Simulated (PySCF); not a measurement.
Spectra and structures to be paired. Level of theory: TDDFT PBE0/def2-SVPD, vertical, gas phase, core orbitals frozen in the response in PySCF 2.14.0, density-fitted response routines. Geometries: PBE0-D3(BJ)/def2-SVP; one conformer of each isolated species. Triplets are in the Tamm–Dancoff approximation. Atoms past krypton carry core potentials; spin–orbit coupling is left out.

A. `C#[C][Ge]([CH3])([CH3])[CH3]`
B. `[CH3][Cu]<-[NH3]`
C. `O=C1C=CC(=O)C=C1`
D. `CC(C)=[O]->[In]([CH3])([CH3])[CH3]`
E. `[C-]#[N+]C=C`

Lowest singlet levels (six at most, fewer where fewer were computed) with oscillator strengths:

1. 485 nm (f 0.000); 439 nm (f 0.000); 314 nm (f 0.000); 245 nm (f 0.339); 221 nm (f 0.001); 209 nm (f 0.000); T1 2.07 eV
2. 317 nm (f 0.080); 263 nm (f 0.004 summed over 2 states); 258 nm (f 0.000 summed over 2 states); 249 nm (f 0.312 summed over 2 states); 228 nm (f 0.025); 220 nm (f 0.037); T1 3.37 eV
3. 200 nm (f 0.000); 192 nm (f 0.009 summed over 2 states); 172 nm (f 0.123 summed over 2 states); 157 nm (f 0.386); 156 nm (f 0.000); 155 nm (f 0.016 summed over 2 states); T1 4.97 eV
4. 308 nm (f 0.002); 305 nm (f 0.014); 264 nm (f 0.000); 223 nm (f 0.141 summed over 2 states); 209 nm (f 0.002); 208 nm (f 0.002); T1 3.93 eV
5. 197 nm (f 0.023); 192 nm (f 0.389); 184 nm (f 0.001); 181 nm (f 0.002); 157 nm (f 0.028); 156 nm (f 0.052); T1 3.72 eV

**Question.** Which spectrum belongs to which structure?

**Answer.** 1 = C, 2 = B, 3 = A, 4 = D, 5 = E.
- A: S1 at 6.21 eV, HOMO-1/HOMO→LUMO+1/LUMO+2 (≥77%); Löwdin shares by element: HOMO (one of a set within 0.03 eV) carbon 84% or more (atoms not listed hold the other 16%); LUMO carbon 28% or more, germanium 23% (atoms not listed hold the other 50%); HOMO -7.74 and LUMO 0.44 eV.
- B: S1 at 3.91 eV, HOMO→LUMO (98%); for S1 the Löwdin share of copper is 50% in HOMO and 47% in LUMO; HOMO -5.34 and LUMO -0.57 eV.
- C: S1 at 2.56 eV, HOMO→LUMO (98%); Löwdin shares by element: HOMO oxygen 57%, carbon 15% or more (atoms not listed hold the other 28%); LUMO oxygen 37%, carbon 24% or more (atoms not listed hold the other 39%); HOMO -8.05 and LUMO -3.78 eV; point group D2h, 4 of its 6 listed states under f = 0.0005.
- D: S1 at 4.03 eV, HOMO→LUMO (98%); Löwdin shares by element: HOMO carbon 57% or more, indium 19% (atoms not listed hold the other 24%); LUMO carbon 56% or more, oxygen 30%; HOMO -6.45 and LUMO -1.48 eV.
- E: S1 at 6.29 eV, HOMO-1→LUMO (100%); Löwdin shares by element: HOMO carbon 74%, nitrogen 18%; LUMO carbon 74%, nitrogen 15%; HOMO -8.22 and LUMO -1.46 eV; point group Cs.
B and D have S1 within 0.12 eV of each other; their strongest listed levels stand at 4.99 eV (f 0.312) and 5.57 eV (f 0.141).
A and E have S1 within 0.08 eV of each other; their strongest listed levels stand at 7.89 eV (f 0.386) and 6.45 eV (f 0.389).

A slash joins orbitals within 0.01 eV of each other, whose weights are summed (≥ marks a lower bound).

Timing: 5 timed runs behind this (TDDFT PBE0/def2-SVPD; inputs of 7 to 23 atoms) took 9 s to 4 min of wall time each (median 89 s), on one thread of various Arm Neoverse and Intel Xeon processors (where recorded). Some hosts were shared with other jobs, which can slow a run.
